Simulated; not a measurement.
Total energies of C4H3ClS (`Clc1cccs1`).

```xyz
9

Cl    1.781    1.420   -1.904
C     0.732    0.521   -0.904
C     0.422    0.773    0.398
C    -0.486   -0.185    0.914
C    -0.838   -1.129   -0.002
S    -0.070   -0.868   -1.506
H     0.828    1.606    0.954
H    -0.862   -0.171    1.928
H    -1.507   -1.967    0.123
```

Charge 0, multiplicity 1. The geometry is a stationary point of PBE0-D4/def2-TZVP. Basis def2-TZVPP.

RPA on PBE orbitals: Hartree–Fock energy of these orbitals -1010.24048 Eh, correlation -1.57792 Eh (frozen core).

```csv
functional,energy without D4 (Eh),D4 term (kJ/mol)
LDA (SPW92),-1008.43081,–
PBE,-1012.13847,-28.8
revPBE,-1012.49466,-89.9
BLYP,-1012.62049,-64.6
r2SCAN,-1012.54475,-6.8
B97M-V,-1012.47905,–
PBE0,-1012.21696,-24.2
B3LYP,-1012.71903,-47.0
r2SCANh,-1012.53308,-7.2
r2SCAN0,-1012.51685,-8.0
HSE06 (plane-wave form),-1012.19357,-22.6
BHLYP,-1012.58459,-35.7
CAM-B3LYP,-1012.62146,-24.6
LC-ωPBE,-1012.33018,–
ωB97X-V,-1012.51477,–
ωB97M-V,-1012.58838,–
B2PLYP,-1012.29743,–
PBE-QIDH,-1012.02045,–
```

B3LYP takes the VWN-RPA correlation (the form of Gaussian; ORCA's B3LYP/G). HSE06 is the plane-wave form, built on full-range PBE exchange. The double hybrids freeze the cores in their second-order part.

LC-ωPBE has ω = 0.4 bohr⁻¹.

Wall times of runs on this molecule (9 atoms): LC-wPBE/def2-TZVPP single point, 3.8 s on 2 threads; wB97X-V/def2-TZVPP single point, 11 s on 2 threads; PBE0-D4/def2-TZVP relaxation, 12 s on one NVIDIA H100 GPU, with 2 threads; PBE0-D4/def2-TZVP vibrational analysis, 99 s on one NVIDIA H100 GPU, with 2 threads. The processor wasn't recorded. Some GPUs were shared, so the times are rough. The program was a development build.
